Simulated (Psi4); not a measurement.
# C3H6S (propylene sulfide): B2PLYP/6-31G(d) (density fitting for correlation, spherical functions)

Aim: the energy change on altering one bond length of C3H6S (propylene sulfide) at B2PLYP/6-31G* (density fitting for correlation, spherical functions), from 2 runs. 

Program for the calculation: Psi4 1.11.

2 further runs of the same task are left out: 2 set aside as unsound or not needed.

**1. Starting point**

C3H6S: 10 atoms, total charge 0, spin state singlet. As SMILES, `CC1CS1`. The coordinates come from a PBE0-D4/def2-TZVP relaxation.

Bond lengths: C1–C2 1.500 Å, C2–C3 1.478 Å, C2–S4 1.812 Å, C3–S4 1.804 Å, C1–H5 1.092 Å, C1–H6 1.092 Å, C1–H7 1.095 Å, C2–H8 1.087 Å, C3–H9 1.085 Å, C3–H10 1.084 Å. Some angles: C1–C2–C3 120.3°, C1–C2–S4 118.6°, C3–C2–S4 65.6°, C2–C3–S4 66.2°, C2–S4–C3 48.2°, C1–C2–H8 115.2°, C3–C2–H8 115.5°, S4–C2–H8 112.5°, C2–C1–H5 111.2°, C2–C1–H6 110.6°.

**2. The energy at B2PLYP/6-31G(d) (density fitting for correlation, spherical functions)**

The input, c3h6s.xyz:

```xyz
10
C3H6S
C     -0.771860     0.975470     0.157190
C      0.084710    -0.040410    -0.537730
C      0.907840    -0.984260     0.246900
S     -0.485520    -1.759240    -0.597550
H     -1.605710     1.286790    -0.474650
H     -1.181030     0.564280     1.081900
H     -0.181470     1.864830     0.400890
H      0.518080     0.286930    -1.478850
H      0.825740    -0.939040     1.328110
H      1.889220    -1.255360    -0.126220
```

The input, job.py:

```python
import psi4

psi4.set_memory('2200 MB')
psi4.set_num_threads(1)
psi4.core.set_output_file('run.log', False)

with open('c3h6s.xyz') as f:
    atoms = ''.join(f.readlines()[2:])
molecule = psi4.geometry('0 1\n' + atoms + 'symmetry c1')

psi4.set_options({
    'reference': 'rks',
    'puream': True,
    'e_convergence': 1e-09,
    'd_convergence': 1e-08,
    'scf_type': 'pk',
    'dft_radial_points': 99,
    'dft_spherical_points': 590,
    'num_frozen_docc': 8,
})

e, wfn = psi4.energy('b2plyp/6-31G*', return_wfn=True)
print('E =', round(e, 9))
```

The run is started by

```
$ python job.py
```

run.log:

```text
[...]
  Running in c1 symmetry.
[...]
  Nuclear repulsion =  161.000948939061118
[...]
  Multiplicity = 1
[...]
  Nalpha       = 20
  Nbeta        = 20
[...]
    Number of basis functions: 72
[...]
   @RKS iter   1:  -515.49281958862650   -2.23555e-01   6.36797e-03 ADIIS/DIIS
[...]
   @RKS iter  12:  -515.61309755468835   -2.50111e-12   3.30351e-09 DIIS
[...]
    Orbital Energies [Eh]
    ---------------------
    Doubly Occupied:
       1A    -90.131748     2A    -10.664793     3A    -10.655506
       4A    -10.618586     5A     -8.342307     6A     -6.189117
       7A     -6.186429     8A     -6.180989     9A     -0.992320
      10A     -0.832758    11A     -0.708036    12A     -0.669493
      13A     -0.563930    14A     -0.512888    15A     -0.487862
      16A     -0.459212    17A     -0.434864    18A     -0.362199
      19A     -0.347592    20A     -0.271450
[...]
  @RKS Final Energy:  -515.61309755468835
   => Energetics <=
    Nuclear Repulsion Energy =            161.0009489390611179
    One-Electron Energy =               -1026.8774333947569630
    Two-Electron Energy =                 371.3968154060239613
    DFT Exchange-Correlation Energy =     -21.1334285050164539
    Empirical Dispersion Energy =           0.0000000000000000
    VV10 Nonlocal Energy =                  0.0000000000000000
    Total Energy =                       -515.6130975546883519
[...]
 Multipole Moments:
 ------------------------------------------------------------------------------------
     Multipole            Electronic (a.u.)      Nuclear  (a.u.)        Total (a.u.)
 ------------------------------------------------------------------------------------
 L = 1.  Multiply by 2.5417464519 to convert [e a0] to [Debye]
 Dipole X            :         -0.7365210            1.1980457            0.4615247
 Dipole Y            :         -5.1226624            5.8491614            0.7264990
 Dipole Z            :         -1.9563408            2.1944892            0.2381484
 Magnitude           :                                                    0.8930400
[...]
```

On the terminal:

```text
E = -515.782484175
```

It took 11 s on 1 thread of AMD EPYC 9R45 (Zen 5), shared host; peak memory 1.3 GiB.

**3. The distorted shape, same level**

The input, input.inp:

```
memory 2200 MB

molecule {
  C     -0.948959     0.708688     0.084087
  C     -0.092389    -0.307192    -0.610833
  C      0.730741    -1.251042     0.173797
  S     -0.662619    -2.026022    -0.670653
  H     -1.782809     1.020008    -0.547753
  H     -1.358129     0.297498     1.008797
  H     -0.181470     1.864830     0.400890
  H      0.340981     0.020148    -1.551953
  H      0.648641    -1.205822     1.255007
  H      1.712121    -1.522142    -0.199323
  symmetry c1
}

set {
  basis                6-31G*
  reference            rks
  puream               true
  e_convergence        1e-09
  d_convergence        1e-08
  scf_type             pk
  dft_radial_points    99
  dft_spherical_points 590
  num_frozen_docc      8
}

e_tot, wfn = energy('b2plyp', return_wfn=True)
print_variables()
```

The run is started by

```
$ psi4 input.inp input.out -n 1
```

input.out:

```text
[...]
  Running in c1 symmetry.
[...]
  Nuclear repulsion =  159.838452494314055
[...]
  Multiplicity = 1
[...]
  Nalpha       = 20
  Nbeta        = 20
[...]
    Number of basis functions: 72
[...]
   @RKS iter   1:  -515.44924989151548   -3.19863e-01   6.29245e-03 ADIIS/DIIS
[...]
   @RKS iter  12:  -515.57427048260411   -1.13687e-12   2.56500e-09 DIIS
[...]
    Orbital Energies [Eh]
    ---------------------
    Doubly Occupied:
       1A    -90.136267     2A    -10.668569     3A    -10.657884
       4A    -10.651030     5A     -8.346770     6A     -6.193537
       7A     -6.190913     8A     -6.185443     9A     -0.995180
      10A     -0.822000    11A     -0.710436    12A     -0.668515
      13A     -0.564255    14A     -0.515342    15A     -0.468223
      16A     -0.440649    17A     -0.435880    18A     -0.365334
      19A     -0.341540    20A     -0.275088
[...]
  @RKS Final Energy:  -515.57427048260411
   => Energetics <=
    Nuclear Repulsion Energy =            159.8384524943140548
    One-Electron Energy =               -1024.4648826719444514
    Two-Electron Energy =                 370.1401056325926788
    DFT Exchange-Correlation Energy =     -21.0879459375664631
    Empirical Dispersion Energy =           0.0000000000000000
    VV10 Nonlocal Energy =                  0.0000000000000000
    Total Energy =                       -515.5742704826041063
[...]
 Multipole Moments:
 ------------------------------------------------------------------------------------
     Multipole            Electronic (a.u.)      Nuclear  (a.u.)        Total (a.u.)
 ------------------------------------------------------------------------------------
 L = 1.  Multiply by 2.5417464519 to convert [e a0] to [Debye]
 Dipole X            :         -0.9394349            1.3504437            0.4110088
 Dipole Y            :         -5.5151927            6.0787337            0.5635411
 Dipole Z            :         -2.0616046            2.2573961            0.1957915
 Magnitude           :                                                    0.7244592
[...]
```

Wall time 11 s (1 thread of AMD EPYC 9R45 (Zen 5), shared host); peak memory 1.3 GiB.

**4. What came out**

Level: B2PLYP/6-31G* (density fitting for correlation, spherical functions), 8 core orbitals frozen.

```
                                                         quantity          value
                                        first shape: total energy  -515.78248 Eh
                   first shape: HOMO energy (SCF part's orbitals)       -7.39 eV
                   first shape: LUMO energy (SCF part's orbitals)        2.12 eV
                 first shape: HOMO–LUMO gap (SCF part's orbitals)        9.51 eV
                                    distorted shape: total energy  -515.74571 Eh
               distorted shape: HOMO energy (SCF part's orbitals)       -7.49 eV
               distorted shape: LUMO energy (SCF part's orbitals)        1.85 eV
             distorted shape: HOMO–LUMO gap (SCF part's orbitals)        9.34 eV
energy change with the C1–H7 bond stretched from 1.095 to 1.423 Å       1.001 eV
```

What this shows: With the C1–H7 bond stretched from 1.095 to 1.423 Å the energy rises by 1.00 eV (23 kcal/mol). The first shape isn't relaxed at this level, so the change isn't measured from a minimum.
